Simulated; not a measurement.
Relative stability

The two ends of one reaction step of CH$_{3}$NOS, closed shell (PBE0-D4/def2-TZVP).

A:

```tsv
atom	x (Å)	y (Å)	z (Å)
H1	-0.9152	-1.4128	-0.8185
N2	-0.3140	-0.6375	1.2182
C3	-0.0399	-0.0778	0.1244
S4	0.8651	1.4225	-0.0823
O5	-0.4341	-0.6032	-1.0443
H6	0.0423	-0.1373	2.0244
H7	0.7958	1.4460	-1.4219
```

B:

```
7
angstrom
H -0.9143 -1.5659 0.7139
N -0.3854 -0.7146 0.7879
C -0.0635 -0.0677 -0.3542
S 0.8751 1.4364 -0.0383
O -0.3606 -0.4398 -1.4582
H -0.1219 -0.3706 1.6925
H 0.9704 1.7220 -1.3436
```

Computed with an electronic-structure code (basis: def2-TZVPP); correlated methods freeze the cores. B3LYP uses VWN-RPA correlation.

(1) Which structure is lower at CCSD(T), and by how much? (An estimate is asked for; the value comes from the calculation.)

T1 diagnostic: at most 0.016.

Results:

(1) Computed: B, by 58.6 kJ/mol (electronic energy, against the other). By their contacts, A is CH₃NOS ([NH][C]([OH])[SH]) and B is CH₃NOS ([NH2][C]([O])[SH]).

All methods give the same order:

| method | E(B) − E(A) (kJ/mol) |
| --- | --- |
| SPW92 | -67.7 |
| PBE-D4 | -68.6 |
| BLYP-D4 | -68.7 |
| r2SCAN-D4 | -69.2 |
| B97M-V | -66.1 |
| PBE0-D4 | -67.4 |
| B3LYP-D4 | -67.9 |
| r2SCAN0-D4 | -67.7 |
| BHLYP-D4 | -66.8 |
| CAM-B3LYP-D4 | -67.2 |
| wB97X-V | -66.1 |
| wB97M-V | -63.0 |
| B2PLYP | -66.5 |
| PBE-QIDH | -65.8 |
| RPA on PBE | -57.3 |
| HF | -66.9 |
| MP2 | -62.5 |
| CCSD | -58.7 |
| CCSD(T) | -58.6 |

Labels in which every atom is bracketed show which atoms are joined, not bond orders.

For scale, one of the runs: CCSD(T)/def2-TZVPP, 177 basis functions, launched by `dft run in.yaml --threads 2 --pin off --events-out ev --progress --plain --max-ram 4352MiB`. Hardware: 2 CPU threads of an Arm Neoverse V1, shared host. Wall time 44 s; peak host memory 1.7 GiB.
